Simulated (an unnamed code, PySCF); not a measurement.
Pair of molecules: H2S (SMILES S) (first 3 atoms) with H2S (SMILES S); geometry from B3LYP-D3(BJ)/def2-TZVP, rigid monomers moved along the line of their centres of mass till S1···H5 is 3.12 Å.
(charge 0, multiplicity 1):
```xyz
6

S     -0.5316    -0.1702    -0.0467
H      0.1357     0.9816    -0.2242
H      0.5117    -0.9104    -0.4554
S      1.2418    -0.4757     4.0310
H      0.5880    -0.3840     2.8564
H      0.1612    -0.9535     4.6682
```

Monomers are frozen at their geometry in the pair; levels with a basis set take the counterpoise correction.

Frozen-core correlation. CBS(a, b) extrapolates the correlation energy as X⁻³ and adds the Hartree–Fock energy of set b.

The values were computed with the unnamed code (Gaussian basis) for Hartree–Fock, density functionals and correlated methods; PySCF for the dispersion terms. Values without a source in brackets are computed.

PBE/def2-TZVPPD gives -5.9 kJ/mol for the interaction energy.

Predict the shift from PBE, with its sign, for: PBE-D3(BJ)/def2-TZVPPD, r2SCAN/def2-TZVPPD, B3LYP/def2-TZVPPD, wB97M-V/def2-TZVPPD, MP2/CBS(aug-cc-pV(T+d)Z, aug-cc-pV(Q+d)Z), MP2/CBS(aug-cc-pV(T+d)Z, aug-cc-pV(Q+d)Z) + ΔCCSD(T)/aug-cc-pV(T+d)Z.

PBE-D3(BJ)/def2-TZVPPD -2.2; r2SCAN/def2-TZVPPD 0.5; B3LYP/def2-TZVPPD 2.5; wB97M-V/def2-TZVPPD 0.0; MP2/CBS(aug-cc-pV(T+d)Z, aug-cc-pV(Q+d)Z) -1.0; MP2/CBS(aug-cc-pV(T+d)Z, aug-cc-pV(Q+d)Z) + ΔCCSD(T)/aug-cc-pV(T+d)Z -0.4 kJ/mol. r2SCAN and B3LYP lie above PBE, and wB97M-V is level with it to this precision; the widest gap is to B3LYP/def2-TZVPPD.

The unnamed code is a first-principles code.
